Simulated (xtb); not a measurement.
# [HSO2]− (SMILES O=[SH][O-]) at GFN2-xTB

What is the vertical ionisation energy of [HSO2]− at GFN2-xTB? 

Program for the calculation: xtb 6.7.1.

2 further runs of the same task are left out: 2 set aside as unsound or not needed.

## Step 1: The structure to begin with

The species is [HSO2]− (4 atoms), meant as a singlet with charge -1. SMILES: `O=[SH][O-]`. The shape is that of a GFN2-xTB optimisation.

Bond lengths: O1–S2 1.485 Å, S2–O3 1.486 Å, S2–H4 1.617 Å. Angles: O1–S2–O3 112.7°, O1–S2–H4 101.0°, O3–S2–H4 101.0°.

## Step 2: Energy and gradient at GFN2-xTB

File .CHRG:

```
-1
```

File .UHF:

```
0
```

File in.coord:

```
$coord angs
    -1.1982200     0.0787900     0.7304100  O
    -0.1990700    -0.2948200    -0.3027100  S
     1.0075000    -0.9411900     0.2744500  O
     0.3897900     1.1572200    -0.7021500  H
$end
```

Run with:

```sh
$ xtb --grad --json -P 1 -- in.coord | tee out.txt
```

What it wrote:

```text
* xtb version 6.7.1
[...]
          :  # basis functions                  19          :
[...]
          :  # electrons                        20          :
[...]
          :  Hamiltonian                  GFN2-xTB          :
[...]
          :  net charge                         -1          :
          :  unpaired electrons                  0          :
[...]
   *** convergence criteria satisfied after 10 iterations ***
[...]
         ::                     SUMMARY                     ::
         :::::::::::::::::::::::::::::::::::::::::::::::::::::
         :: total energy             -12.087366748006 Eh    ::
         :: gradient norm              0.000898862218 Eh/a0 ::
         :: HOMO-LUMO gap              4.912821929234 eV    ::
         ::.................................................::
         :: SCC energy               -12.118351446194 Eh    ::
         :: -> isotropic ES            0.198401746016 Eh    ::
         :: -> anisotropic ES         -0.009116918180 Eh    ::
         :: -> anisotropic XC         -0.002993290126 Eh    ::
         :: -> dispersion             -0.002407080500 Eh    ::
         :: repulsion energy           0.030984698188 Eh    ::
         :: add. restraining           0.000000000000 Eh    ::
         :: total charge              -1.000000000000 e     ::
         :::::::::::::::::::::::::::::::::::::::::::::::::::::
[...]
        10        2.0000           -0.1614560              -4.3934 (HOMO)
        11                          0.0190869               0.5194 (LUMO)
[...]
     #   Z          covCN         q      C6AA      α(0)
     1   8 O        0.859    -0.597    26.054     6.844
     2  16 S        2.500     0.432   124.672    18.793
     3   8 O        0.859    -0.598    26.063     6.845
     4   1 H        0.781    -0.237    14.426     5.977
[...]
     #   Z sym  total        # sym  WBO       # sym  WBO       # sym  WBO
 ---------------------------------------------------------------------------
     1   8 O    1.914 --     2 S    1.728     3 O    0.116
     2  16 S    4.262 --     1 O    1.728     3 O    1.728     4 H    0.806
     3   8 O    1.913 --     2 S    1.728     1 O    0.116
     4   1 H    0.944 --     2 S    0.806
 ---------------------------------------------------------------------------
[...]
molecular dipole:
                 x           y           z       tot (Debye)
 q only:       -0.123       0.215      -1.067
   full:        0.030       0.446      -0.843       2.425
molecular quadrupole (traceless):
[...]
          | TOTAL ENERGY              -12.087366748006 Eh   |
          | GRADIENT NORM               0.000898862218 Eh/α |
          | HOMO-LUMO GAP               4.912821929234 eV   |
           -------------------------------------------------
[...]
```

Standard error:

```text
normal termination of xtb
```

It took 0.034 s on 1 thread of Intel Xeon Platinum 8488C (Sapphire Rapids), shared host.

## Step 3: Doublet neutral HSO2, same level

in.coord is that of step 2.

Run with:

```sh
$ xtb --grad -u 1 -- in.coord | tee out.txt
```

What it wrote:

```text
* xtb version 6.7.1
[...]
          :  # basis functions                  19          :
[...]
          :  # electrons                        19          :
[...]
          :  Hamiltonian                  GFN2-xTB          :
[...]
          :  net charge                          0          :
          :  unpaired electrons                  1          :
[...]
   *** convergence criteria satisfied after 11 iterations ***
[...]
         ::                     SUMMARY                     ::
         :::::::::::::::::::::::::::::::::::::::::::::::::::::
         :: total energy             -11.795985100456 Eh    ::
         :: gradient norm              0.069455987028 Eh/a0 ::
         :: HOMO-LUMO gap              5.246133931688 eV    ::
         ::.................................................::
         :: SCC energy               -11.826969798644 Eh    ::
         :: -> isotropic ES            0.053784913135 Eh    ::
         :: -> anisotropic ES          0.003676760929 Eh    ::
         :: -> anisotropic XC         -0.001436261044 Eh    ::
         :: -> dispersion             -0.001601381073 Eh    ::
         :: repulsion energy           0.030984698188 Eh    ::
         :: add. restraining           0.000000000000 Eh    ::
         :: total charge               0.000000000002 e     ::
         :::::::::::::::::::::::::::::::::::::::::::::::::::::
[...]
        10        1.0000           -0.4217096             -11.4753 (HOMO)
        11                         -0.2289178              -6.2292 (LUMO)
[...]
     #   Z          covCN         q      C6AA      α(0)
     1   8 O        0.859    -0.460    22.915     6.418
     2  16 S        2.500     0.861   110.733    17.711
     3   8 O        0.859    -0.460    22.919     6.419
     4   1 H        0.781     0.059     2.266     2.369
[...]
     #   Z sym  total        # sym  WBO       # sym  WBO       # sym  WBO
 ---------------------------------------------------------------------------
     1   8 O    2.060 --     2 S    1.730     3 O    0.209     4 H    0.121
     2  16 S    4.134 --     1 O    1.730     3 O    1.730     4 H    0.674
     3   8 O    2.059 --     2 S    1.730     1 O    0.209     4 H    0.121
     4   1 H    0.915 --     2 S    0.674     3 O    0.121     1 O    0.121
 ---------------------------------------------------------------------------
[...]
molecular dipole:
                 x           y           z       tot (Debye)
 q only:       -0.115       0.399      -1.444
   full:       -0.078       0.461      -1.403       3.758
molecular quadrupole (traceless):
[...]
          | TOTAL ENERGY              -11.795985100456 Eh   |
          | GRADIENT NORM               0.069455987028 Eh/α |
          | HOMO-LUMO GAP               5.246133931688 eV   |
           -------------------------------------------------
[...]
```

Standard error:

```text
normal termination of xtb
```

Run time: 0.034 s. Hardware: 1 thread of Intel Xeon Platinum 8488C (Sapphire Rapids), shared host.

## Step 4: What came out

At GFN2-xTB:

```
                                            quantity         value
                       singlet [HSO2]−: total energy  -12.08737 Eh
                        singlet [HSO2]−: HOMO energy      -4.39 eV
                        singlet [HSO2]−: LUMO energy       0.52 eV
                      singlet [HSO2]−: HOMO–LUMO gap       4.91 eV
                  singlet [HSO2]−: dispersion energy  -6.32 kJ/mol
           singlet [HSO2]−: largest force on an atom    0.035 eV/Å
     singlet [HSO2]−: mean polarisability (D4 model)    38.5 bohr³
                  doublet neutral HSO2: total energy  -11.79599 Eh
                 doublet neutral HSO2: dipole moment        3.76 D
   doublet neutral HSO2: HOMO energy (partly filled)     -11.48 eV
                   doublet neutral HSO2: LUMO energy      -6.23 eV
             doublet neutral HSO2: dispersion energy  -4.20 kJ/mol
      doublet neutral HSO2: largest force on an atom    2.506 eV/Å
doublet neutral HSO2: mean polarisability (D4 model)    32.9 bohr³
 vertical detachment energy (to the doublet neutral)      7.929 eV
```

In words: Removing an electron at fixed nuclei costs 7.93 eV (183 kcal/mol). No empirical shift is applied, and without it xTB methods put this difference several eV too high.
